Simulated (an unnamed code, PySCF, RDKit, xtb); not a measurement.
# [C4H3]+: a search for the lowest isomer, part 2 of 2

Given the formula [C4H3]+ (charge +1) and nothing else, which arrangement of the atoms is the most stable in the gas at 298.15 K, and what are its properties?

xtb, the unnamed code and PySCF; isolated molecules. The steps go on from the part before.

## (12) Density, orbitals and dipole (PBE0/def2-TZVPD)

input.yaml reads:

```yaml
crystal:
  periodic: [false, false, false]
  atoms:
    - {symbol: C, position_ang: [2.008909, 0.120490, -1.233921]}
    - {symbol: C, position_ang: [-1.462130, -1.444427, -0.715855]}
    - {symbol: C, position_ang: [0.896571, -0.380797, -1.067923]}
    - {symbol: C, position_ang: [-0.300677, -0.920630, -0.889212]}
    - {symbol: H, position_ang: [-1.576176, -2.533246, -0.574676]}
    - {symbol: H, position_ang: [2.989766, 0.562513, -1.380297]}
    - {symbol: H, position_ang: [-2.370025, -0.816702, -0.704466]}
basis:
  gaussian:
    orbitals: def2-TZVPD
total_charge: 1
hamiltonian:
  xc: {name: PBE0}
output: {forces: true, orbitals: {seedname: orbitals}}
```

The run is started by

```bash
$ dft run input.yaml --threads 1 --pin off --max-ram 2610MiB --events-out events.jsonl --progress --plain --runs-dir runs
```

Output, cut to the lines that bear on the results:

```text
Warning: RAYON_NUM_THREADS=1 ignored (pool sized by the plan → 1); use --threads N
Functional definition: PBE0
  name "PBE0"
[...]
849 factors; their error is unknown
[...]
mean field -4180.63388855 eV, -153.6354616688 hartree, gradient 1.9e-5 eV, S^2 0.000000; 0 other end points of the search recorded, 0 dependent functions left out
[...]
reference -4180.63391458 eV, -153.6354626256 hartree; 13, 13 occupied and 162, 162 virtual orbitals, 849 factors
Total energy: -4180.63391458 eV, -153.6354626256 hartree
Atom 0 at     2.008909     0.120490    -1.233921 Å, force    -0.637677    -0.287270     0.095148 eV/Å
Atom 1 at    -1.462130    -1.444427    -0.715855 Å, force     0.273487     0.122852    -0.040725 eV/Å
Atom 2 at     0.896571    -0.380797    -1.067923 Å, force     0.444236     0.199785    -0.066200 eV/Å
Atom 3 at    -0.300677    -0.920630    -0.889212 Å, force    -0.055339    -0.024580     0.008138 eV/Å
Atom 4 at    -1.576176    -2.533246    -0.574676 Å, force     0.045719     0.336393    -0.044619 eV/Å
Atom 5 at     2.989766     0.562513    -1.380297 Å, force    -0.358106    -0.161328     0.053431 eV/Å
Atom 6 at    -2.370025    -0.816702    -0.704466 Å, force     0.287679    -0.185852    -0.005173 eV/Å
Dipole moment:     0.002682     0.001100    -0.000389 e Å
```

Run time: 5.1 s. Hardware: 1 thread of Arm Neoverse V1, shared host.

## (13) Frequencies after a tight-binding relaxation (GFN2-xTB)

start.xyz reads:

```xyz
7
c548
C      2.008909     0.120490    -1.233921
C     -1.462130    -1.444427    -0.715855
C      0.896571    -0.380797    -1.067923
C     -0.300677    -0.920630    -0.889212
H     -1.576176    -2.533246    -0.574676
H      2.989766     0.562513    -1.380297
H     -2.370025    -0.816702    -0.704466
```

The run is started by

```bash
$ xtb start.xyz --gfn 2 --ohess tight --chrg 1
```

Output, cut to the lines that bear on the results:

```text
* xtb version 6.7.1
[...]
          :  # basis functions                  19          :
[...]
          :  # electrons                        18          :
[...]
          :  Hamiltonian                  GFN2-xTB          :
[...]
          :  net charge                          1          :
          :  unpaired electrons                  0          :
[...]
   *** convergence criteria satisfied after 11 iterations ***
[...]
   *** GEOMETRY OPTIMIZATION CONVERGED AFTER 14 ITERATIONS ***
[...]
   *** convergence criteria satisfied after 3 iterations ***
[...]
         ::                     SUMMARY                     ::
         :::::::::::::::::::::::::::::::::::::::::::::::::::::
         :: total energy              -9.461653064075 Eh    ::
         :: gradient norm              0.000079903817 Eh/a0 ::
         :: HOMO-LUMO gap              2.215907561008 eV    ::
         ::.................................................::
         :: SCC energy                -9.740993742946 Eh    ::
         :: -> isotropic ES            0.118536489048 Eh    ::
         :: -> anisotropic ES         -0.028852794770 Eh    ::
         :: -> anisotropic XC          0.022840692165 Eh    ::
         :: -> dispersion             -0.002231178087 Eh    ::
         :: repulsion energy           0.279340678871 Eh    ::
         :: add. restraining           0.000000000000 Eh    ::
         :: total charge               1.000000000000 e     ::
         :::::::::::::::::::::::::::::::::::::::::::::::::::::
[...]
         9        2.0000           -0.6623154             -18.0225 (HOMO)
        10                         -0.5808823             -15.8066 (LUMO)
[...]
     #   Z          covCN         q      C6AA      α(0)
     1   6          1.910     0.069    29.352     8.750
     2   6          2.831    -0.048    29.176     8.851
     3   6          1.962     0.092    28.783     8.664
     4   6          1.963     0.172    26.956     8.384
     5   1          0.925     0.249     0.882     1.468
     6   1          0.927     0.217     1.016     1.576
     7   1          0.925     0.249     0.882     1.468
[...]
          | TOTAL ENERGY               -9.461653064075 Eh   |
          | TOTAL ENTHALPY             -9.411354560962 Eh   |
          | TOTAL FREE ENERGY          -9.442338289942 Eh   |
          | GRADIENT NORM               0.000079913045 Eh/α |
[...]
```

## (14) Electronic excitations (TD-B3LYP/def2-SVPD)

An in-house driver calls PySCF's response routines at TD-B3LYP/def2-SVPD; it has no typed input.

Output:

```text
coarse grid: 6208 points
cycle   1  E = -153.6156047349  dE =  7.739e-01  |g| = 2.837e-01  |ddm| = 1.585e+01
cycle   2  E = -153.5837725816  dE =  3.183e-02  |g| = 4.632e-01  |ddm| = 2.160e+00
cycle   3  E = -153.6372809180  dE = -5.351e-02  |g| = 6.648e-02  |ddm| = 7.913e-01
cycle   4  E = -153.6377787395  dE = -4.978e-04  |g| = 5.274e-02  |ddm| = 2.329e-01
cycle   5  E = -153.6384006246  dE = -6.219e-04  |g| = 1.755e-02  |ddm| = 9.223e-02
cycle   6  E = -153.6384934250  dE = -9.280e-05  |g| = 6.431e-03  |ddm| = 2.927e-02
cycle   7  E = -153.6385066578  dE = -1.323e-05  |g| = 4.816e-04  |ddm| = 1.260e-02
cycle   8  E = -153.6385067400  dE = -8.217e-08  |g| = 1.954e-04  |ddm| = 2.839e-03
final grid: 60952 points
cycle   9  E = -153.6726064462  dE = -1.547e-05  |g| = 2.079e-03  |ddm| = 1.471e-01
cycle  10  E = -153.6726069799  dE = -5.337e-07  |g| = 1.665e-03  |ddm| = 1.400e-02
cycle  11  E = -153.6726077886  dE = -8.086e-07  |g| = 3.894e-04  |ddm| = 6.356e-03
cycle  12  E = -153.6726078218  dE = -3.327e-08  |g| = 1.616e-04  |ddm| = 7.028e-04
cycle  13  E = -153.6726078282  dE = -6.351e-09  |g| = 6.486e-05  |ddm| = 3.092e-04
cycle  14  E = -153.6726078296  dE = -1.409e-09  |g| = 1.541e-05  |ddm| = 9.635e-05
cycle  15  E = -153.6726078297  dE = -7.671e-11  |g| = 2.634e-06  |ddm| = 5.530e-05
converged SCF energy = -153.6726078297

Static polarisability (au): isotropic 45.787, principal 23.873 25.631 87.856

Singlet excitations
state   eV       nm        f      main configurations
  1   2.0363    608.9   0.00000   H->L 1.00
  2   4.5950    269.8   0.00513   H-1->L 0.60, H->L+1 0.37
  3   4.7656    260.2   0.00000   H-2->L 0.99
  4   6.2684    197.8   0.00000   H-1->L+1 0.99
  5   7.1646    173.1   0.82437   H->L+1 0.40, H-3->L 0.22, H-1->L 0.21
  6   7.9075    156.8   0.79657   H-2->L+1 0.34, H-3->L 0.29, H->L+1 0.18
  7   8.0220    154.6   0.00000   H->L+2 0.98
  8   8.6329    143.6   0.02265   H-4->L 0.93

Triplet excitations (Tamm-Dancoff, eV): 1.6511 3.0847 3.4818
```

The roots found:

```csv
excited state,energy (eV),strength
1,2.036,0.0000
2,4.595,0.0051
3,4.766,0.0000
4,6.268,0.0000
5,7.165,0.8244
6,7.907,0.7966
7,8.022,0.0000
8,8.633,0.0226
```

## (15) NMR shieldings (GIAO PBE0/pcSseg-1)

An in-house driver calls PySCF's response routines at GIAO PBE0/pcSseg-1; it has no typed input.

Output:

```text
coarse grid: 6208 points
cycle   1  E = -153.5107425587  dE =  8.284e-01  |g| = 2.828e-01  |ddm| = 2.706e+00
cycle   2  E = -153.4907073234  dE =  2.004e-02  |g| = 4.196e-01  |ddm| = 6.397e-01
cycle   3  E = -153.5325609935  dE = -4.185e-02  |g| = 6.482e-02  |ddm| = 2.862e-01
cycle   4  E = -153.5330584415  dE = -4.974e-04  |g| = 5.045e-02  |ddm| = 7.439e-02
cycle   5  E = -153.5336298645  dE = -5.714e-04  |g| = 1.488e-02  |ddm| = 3.630e-02
cycle   6  E = -153.5336881797  dE = -5.832e-05  |g| = 6.840e-03  |ddm| = 1.503e-02
cycle   7  E = -153.5337029046  dE = -1.472e-05  |g| = 5.232e-04  |ddm| = 5.171e-03
cycle   8  E = -153.5337030577  dE = -1.531e-07  |g| = 1.361e-04  |ddm| = 8.338e-04
final grid: 60952 points
cycle   9  E = -153.5596940694  dE = -1.211e-05  |g| = 3.147e-03  |ddm| = 7.993e-02
cycle  10  E = -153.5596954165  dE = -1.347e-06  |g| = 2.301e-03  |ddm| = 5.174e-03
cycle  11  E = -153.5596968467  dE = -1.430e-06  |g| = 1.851e-04  |ddm| = 1.936e-03
cycle  12  E = -153.5596968474  dE = -6.586e-10  |g| = 1.691e-04  |ddm| = 2.426e-04
cycle  13  E = -153.5596968556  dE = -8.275e-09  |g| = 5.616e-05  |ddm| = 1.427e-04
cycle  14  E = -153.5596968565  dE = -8.352e-10  |g| = 1.154e-05  |ddm| = 4.095e-05
converged SCF energy = -153.5596968565

GIAO shielding tensors (ppm)
atom      isotropic    diamagn.    paramagn.     s11        s22        s33       span
  0 C      -90.098     259.600    -349.698   -223.203    -71.269     24.178    247.381
  1 C      120.129     267.451    -147.322    -18.308    147.954    230.740    249.049
  2 C      103.551     238.291    -134.740     18.049     24.026    268.579    250.530
  3 C     -129.393     255.083    -384.475   -244.420   -127.007    -16.751    227.670
  4 H       22.993      24.688      -1.695     21.735     22.516     24.729      2.994
  5 H       17.236      29.945     -12.708      7.230     22.025     22.454     15.225
  6 H       22.994      27.578      -4.584     21.733     22.516     24.734      3.001
```

Isotropic shieldings (absolute, not shifts):

```csv
atoms,shielding (ppm)
C1,-90.1
C2,120.1
C3,103.6
C4,-129.4
H5,22.99
H6,17.24
H7,22.99
```

## (16) One electron fewer at the same geometry (PBE0/def2-TZVPD)

input.yaml: that of step 12 with these lines changed.

```diff
@@ -11,7 +11,5 @@
 basis:
-  gaussian:
-    orbitals: def2-TZVPD
-total_charge: 1
-hamiltonian:
-  xc: {name: PBE0}
-output: {forces: true, orbitals: {seedname: orbitals}}
+  gaussian: {orbitals: def2-TZVPD}
+total_charge: 2
+magnetization: {spin_polarized: true, initial_magnetization: 1}
+hamiltonian: {xc: pbe0}
```

The run is started by

```bash
$ dft run input.yaml --threads 1 --pin off --max-ram 2610MiB --events-out events.jsonl --progress --plain --runs-dir runs
```

Output:

```text
Warning: RAYON_NUM_THREADS=1 ignored (pool sized by the plan → 1); use --threads N
Functional definition: PBE0
  name "PBE0"
  parameter a = 0.25
  parameter kappa = 0.804
  parameter beta = 0.06672455060314922
  exchange = (1 - a)*pbe_x(kappa = kappa, mu = beta*pi^2/3) + a*exact_x
  correlation = pbe_c(beta = beta)
849 factors; their error is unknown
mean field evaluation 1: about -4155.0526 eV, gradient 4.4e1 eV
mean field evaluation 2: about -4145.7773 eV, gradient 5.8e1 eV
mean field evaluation 4: about -4163.6514 eV, gradient 9.7e0 eV
mean field evaluation 8: about -4164.1877 eV, gradient 2.5e-1 eV
mean field evaluation 16: about -4164.1847 eV, gradient 3.5e-3 eV
mean field -4164.18466192 eV, -153.0309637399 hartree, gradient 1.5e-5 eV, S^2 0.779529; 0 other end points of the search recorded, 0 dependent functions left out
reference -4164.18468739 eV, -153.0309646757 hartree; 13, 12 occupied and 162, 163 virtual orbitals, 849 factors
Total energy: -4164.18468739 eV, -153.0309646757 hartree
```

Run time: 8.1 s. Hardware: 1 thread of Arm Neoverse V1, shared host.

Difference from the parent: 16.45 eV.

## (17) One electron more at the same geometry (PBE0/def2-TZVPD)

input.yaml: that of step 16 with these lines changed.

```diff
@@ -11,5 +11,10 @@
 basis:
-  gaussian: {orbitals: def2-TZVPD}
-total_charge: 2
-magnetization: {spin_polarized: true, initial_magnetization: 1}
-hamiltonian: {xc: pbe0}
+  gaussian:
+    orbitals: def2-TZVPD
+magnetization:
+  spin_polarized: true
+  initial_magnetization: 1
+hamiltonian:
+  xc: pbe0
+scf:
+  lower_state_search: "off"
```

The run is started by

```bash
$ dft run input.yaml --threads 1 --pin off --max-ram 2610MiB --events-out events.jsonl --progress --plain --runs-dir runs
```

Output, cut to the lines that bear on the results:

```text
Warning: RAYON_NUM_THREADS=1 ignored (pool sized by the plan → 1); use --threads N
Functional definition: PBE0
  name "PBE0"
[...]
849 factors; their error is unknown
[...]
mean field -4188.67921077 eV, -153.9311218070 hartree, gradient 9.1e-6 eV, S^2 0.790190; 0 other end points of the search recorded, 0 dependent functions left out
reference -4188.67924114 eV, -153.9311229232 hartree; 14, 13 occupied and 161, 162 virtual orbitals, 849 factors
Total energy: -4188.67924114 eV, -153.9311229232 hartree
Checks for a lower state left out: stability, starts, cluster_reference, orbital_swaps, neighbouring_geometries, increment
```

Wall time 5.1 s (1 thread of Arm Neoverse V1, shared host).

Parent less the species with the added electron: 8.05 eV.

## (18) The triplet at the same geometry (PBE0/def2-TZVPD)

input.yaml: that of step 17 with these lines changed.

```diff
@@ -11,10 +11,5 @@
 basis:
-  gaussian:
-    orbitals: def2-TZVPD
-magnetization:
-  spin_polarized: true
-  initial_magnetization: 1
-hamiltonian:
-  xc: pbe0
-scf:
-  lower_state_search: "off"
+  gaussian: {orbitals: def2-TZVPD}
+total_charge: 1
+magnetization: {spin_polarized: true, initial_magnetization: 2}
+hamiltonian: {xc: pbe0}
```

The run is started by

```bash
$ dft run input.yaml --threads 1 --pin off --max-ram 2610MiB --events-out events.jsonl --progress --plain --runs-dir runs
```

Output:

```text
Warning: RAYON_NUM_THREADS=1 ignored (pool sized by the plan → 1); use --threads N
Functional definition: PBE0
  name "PBE0"
  parameter a = 0.25
  parameter kappa = 0.804
  parameter beta = 0.06672455060314922
  exchange = (1 - a)*pbe_x(kappa = kappa, mu = beta*pi^2/3) + a*exact_x
  correlation = pbe_c(beta = beta)
849 factors; their error is unknown
mean field evaluation 1: about -4171.8655 eV, gradient 3.8e1 eV
mean field evaluation 2: about -4170.2133 eV, gradient 4.0e1 eV
mean field evaluation 4: about -4179.0351 eV, gradient 4.2e0 eV
mean field evaluation 8: about -4179.1585 eV, gradient 1.5e-1 eV
mean field evaluation 16: about -4179.1587 eV, gradient 5.5e-4 eV
mean field -4179.15866854 eV, -153.5812483333 hartree, gradient 5.5e-5 eV, S^2 2.053378; 2 other end points of the search recorded, 0 dependent functions left out
reference -4179.15869554 eV, -153.5812493256 hartree; 14, 12 occupied and 161, 163 virtual orbitals, 849 factors
Total energy: -4179.15869554 eV, -153.5812493256 hartree
```

Run time: 7.8 s. Hardware: 1 thread of Arm Neoverse V1, shared host.

It lies 1.48 eV above the singlet.

## (19) Stability of the closed-shell solution (PBE0/def2-SVP)

job.py reads:

```python
# [CH+]=C=C=C
from pyscf import gto, dft

mol = gto.Mole()
mol.atom = [
    ('C', (2.008909, 0.120490, -1.233921)),
    ('C', (-1.462130, -1.444427, -0.715855)),
    ('C', (0.896571, -0.380797, -1.067923)),
    ('C', (-0.300677, -0.920630, -0.889212)),
    ('H', (-1.576176, -2.533246, -0.574676)),
    ('H', (2.989766, 0.562513, -1.380297)),
    ('H', (-2.370025, -0.816702, -0.704466)),
]
mol.max_memory = 1860
mol.basis = 'def2-svp'
mol.spin = 0
mol.charge = 1
mol.verbose = 3
mol.build()

mf = dft.RKS(mol)
mf.xc = 'pbe0'
mf = mf.density_fit(auxbasis='def2-universal-jkfit')
mf.grids.level = 3
mf.max_cycle = 100
mf.kernel()
if not mf.converged:
    mf = mf.newton().run(mf.mo_coeff, mf.mo_occ)

e_tot = mf.e_tot
print(f'total energy: {e_tot:.8f} hartree')
mo_i, mo_e, stable_i, stable_e = mf.stability(internal=True, external=True, return_status=True)
print('stable: internal', stable_i, 'external', stable_e)
```

The run is started by

```bash
$ OMP_NUM_THREADS=1 python job.py
```

Output:

```text
converged SCF energy = -153.467340593178
total energy: -153.46734059 hartree
<class 'pyscf.df.df_jk.DFRKS'> wavefunction is stable in the internal stability analysis
<class 'pyscf.df.df_jk.DFRKS'> wavefunction is stable in the real -> complex stability analysis
<class 'pyscf.df.df_jk.DFRKS'> wavefunction is stable in the RHF/RKS -> UHF/UKS stability analysis
stable: internal True external True
```

## (20) Results

This closing draws on all 2 parts.

| quantity | value |
| --- | --- |
| lowest structure found | [CH+]=C=C=C, singlet, C2v |
| next finalist | [cH+]1c2c1C2, singlet, 15.1 kcal/mol higher in G |
| share at equilibrium, among the finalists | 100.0 % |
| funnel | 23 starts, 9 minima at GFN2-xTB, 7 screening runs, 3 relaxed, 3 ranked |
| harmonic wavenumbers, lowest and highest (PBE0-D3(BJ)/def2-SVP) | 194 and 3393 cm⁻¹ |
| rotational constants, same geometry | 9.308, 0.1396, 0.1375 cm⁻¹ |
| HOMO energy (PBE0/def2-TZVPD) | -14.15 eV |
| LUMO energy (PBE0/def2-TZVPD) | -10.14 eV |
| HOMO–LUMO gap (PBE0/def2-TZVPD) | 4.02 eV |
| lowest excitation (TD-B3LYP/def2-SVPD) | 2.04 eV (f = 0.000) |
| strongest of the states computed, same level | 7.16 eV (f = 0.824) |
| lowest triplet excitation, same level, Tamm-Dancoff | 1.65 eV |
| vertical ionisation energy | 16.45 eV |
| vertical recombination energy (electron added) | 8.05 eV |
| vertical triplet less singlet | +1.48 eV |

**Reading.** `[CH+]=C=C=C` comes out lowest. The margin of 15.1 kcal/mol over the next finalist is beyond the usual error of the last level; it says nothing of structures that weren't ranked. GFN2-xTB, HF/STO-3G, r2SCAN-D4/def2-SVP, PBE0-D3(BJ)/def2-SVP, HF/def2-TZVP and MP2/def2-TZVP already put its bonding pattern lowest among the structures in one piece. A large T1 diagnostic among the finalists warns that one reference determinant may not suffice. It concerns: the winner; the finalist [CH+]=C1C=C1 (singlet). The search is not exhaustive (a finite list of starts, one conformer a finalist), so a lower isomer can't be ruled out. Patterns outside the rules of the enumeration were met only by chance.
